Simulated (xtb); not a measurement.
HLi, charge -2, singlet, at the geometry of the source list (GFN-xTB shapes and energies of metal compounds can be far from the true ones) (a state made from the parent by changing its charge); xtb with GFN1-xTB.

The xtb input:
```
$ xtb mol.xyz --gfn 1 --chrg -2 --uhf 0 --json

# file mol.xyz
2

Li     0.38270000     0.11610000    -0.55960000
H     -0.38270000    -0.11610000     0.55960000
```

Task: Write the output that xtb gives for this input, abridged.

Result: 
```
   ID    Z sym.   atoms
    1    3 Li     1
    2    1 H      2

           -------------------------------------------------
          |                Calculation Setup                |
           -------------------------------------------------

           -------------------------------------------------
          |                 G F N 1 - x T B                 |
           -------------------------------------------------

          ...................................................
          :                      SETUP                      :
          :.................................................:
          :  # basis functions                   6          :
          :  # atomic orbitals                   6          :
          :  # shells                            4          :
          :  # electrons                         4          :
          :  # halogen bonds                     0          :
          :  max. iterations                   250          :
          :  Hamiltonian                  GFN1-xTB          :
          :  restarted?                      false          :
          :  GBSA solvation                  false          :
          :  PC potential                    false          :
          :  electronic temp.          300.0000000     K    :
          :  accuracy                    1.0000000          :
          :  -> integral cutoff          0.2500000E+02      :
          :  -> integral neglect         0.1000000E-07      :
          :  -> SCF convergence          0.1000000E-05 Eh   :
          :  -> wf. convergence          0.2000000E-04 e    :
          :  Broyden damping             0.4000000          :
          :  net charge                         -2          :
          :  unpaired electrons                  0          :
          ...................................................

 iter      E             dE          RMSdq      gap      omega  full diag
   1     -1.3108652 -0.131087E+01  0.169E+01    0.95       0.0  T
   2     -1.3103159  0.549307E-03  0.101E+01    0.96       1.0  T
   3     -1.3606658 -0.503499E-01  0.288E+00    0.39       1.0  T
   4     -1.3610966 -0.430769E-03  0.282E+00    0.39       1.0  T
   5     -1.3722453 -0.111487E-01  0.793E-01    0.14       1.0  T
   6     -1.3733371 -0.109179E-02  0.443E-02    0.08       1.6  T
   7     -1.3733390 -0.185640E-05  0.983E-03    0.07       7.2  T
   8     -1.3733391 -0.101159E-06  0.612E-03    0.07      11.6  T
[...]
         :: total energy              -1.366275759337 Eh    ::
[...]
         :: -> electrostatic          -0.490536933707 Eh    ::
         :: repulsion energy           0.007145187886 Eh    ::
         :: dispersion energy         -0.000081812743 Eh    ::
         :: halogen bond corr.         0.000000000000 Eh    ::
         :: add. restraining           0.000000000000 Eh    ::
         :: total charge              -2.000000000076 e     ::
         :::::::::::::::::::::::::::::::::::::::::::::::::::::

           -------------------------------------------------
          |                Property Printout                |
           -------------------------------------------------

    * Orbital Energies and Occupations

         #    Occupation            Energy/Eh            Energy/eV
      -------------------------------------------------------------
         1        2.0000           -0.8305839             -22.6013
         2        1.4541           -0.7463862             -20.3102 (HOMO)
         3        0.2729           -0.7437026             -20.2372 (LUMO)
         4        0.2729           -0.7437026             -20.2372
         5                          0.0835366               2.2731
         6                          0.3375095               9.1841
      -------------------------------------------------------------
                  HL-Gap            0.0026836 Eh            0.0730 eV
             Fermi-level           -0.7454554 Eh          -20.2849 eV

  Mulliken/CM5 charges         n(s)   n(p)   n(d)
     1Li   -3.00791 -3.01816   2.057  1.951  0.000
     2H     1.00791  1.01816  -0.008  0.000  0.000

Wiberg/Mayer (AO) data.
largest (>0.10) Wiberg bond orders for each atom

 ---------------------------------------------------------------------------
     #   Z sym  total        # sym  WBO       # sym  WBO       # sym  WBO
 ---------------------------------------------------------------------------
     1   3 Li  -0.044
     2   1 H   -0.044
 ---------------------------------------------------------------------------

 dipole moment from electron density (au)
     X       Y       Z
  -2.8574  -0.8668   4.1782  total (Debye):   13.053

           -------------------------------------------------
          | TOTAL ENERGY               -1.366275759337 Eh   |
          | GRADIENT NORM               0.091747547061 Eh/α |
          | HOMO-LUMO GAP               0.073023962080 eV   |
           -------------------------------------------------

normal termination of xtb
```
